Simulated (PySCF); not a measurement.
Lewis adducts of Al(H)3. All species are isolated molecules in the gas phase. One relaxed conformer stands for each flexible species; it need not be the lowest. Strings in code marks are SMILES.

Quantity: electronic binding energy of the ligand (relaxed singlet parts, no counterpoise or zero-point term), in kJ/mol.

A: N(CH3)3: [Al(H)3(N(CH3)3)]
B: H2S: [Al(H)3(H2S)]
C: CH3OH: [Al(H)3(CH3OH)]
D: pyridine: [Al(H)3(pyridine)]
E: H2O: [Al(H)3(H2O)]

Question: Put the candidates in order of electronic binding energy of the ligand (relaxed singlet parts, no counterpoise or zero-point term), lowest first, for B3LYP-D3(BJ)/def2-TZVP // B3LYP-D3(BJ)/def2-SVP (PySCF).

Answer: B (58.8 kJ/mol), E (87.3 kJ/mol), C (100.4 kJ/mol), D (132.9 kJ/mol), A (142.0 kJ/mol)
